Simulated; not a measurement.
Input:

Input:
```yaml
crystal:
  periodic: [false, false, false]
  atoms:
    - {symbol: C, position_ang: [0.00475777, 1.17087239, -0.20055261]}
    - {symbol: O, position_ang: [0.00676578, 0.00281714, 0.58815258]}
    - {symbol: C, position_ang: [-0.00924088, -1.17273907, -0.18916610]}
    - {symbol: H, position_ang: [0.01767393, 2.02306383, 0.47733101]}
    - {symbol: H, position_ang: [0.88820494, 1.21755678, -0.85148048]}
    - {symbol: H, position_ang: [-0.89276548, 1.22829401, -0.83104462]}
    - {symbol: H, position_ang: [-0.00646616, -2.01839712, 0.49696657]}
    - {symbol: H, position_ang: [-0.90742261, -1.22555867, -0.81912250]}
    - {symbol: H, position_ang: [0.87354780, -1.23629589, -0.83955836]}
basis:
  gaussian:
    orbitals: def2-TZVP
hamiltonian:
  xc: {name: PBE0}
relax: {f_tol: 0.003, max_steps: 100}
```

### Question
Predict the final energy.

### Answer
-154.90307 Eh (PBE0/def2-TZVP). The basis has 129 functions. The run takes very roughly 25 core-seconds.
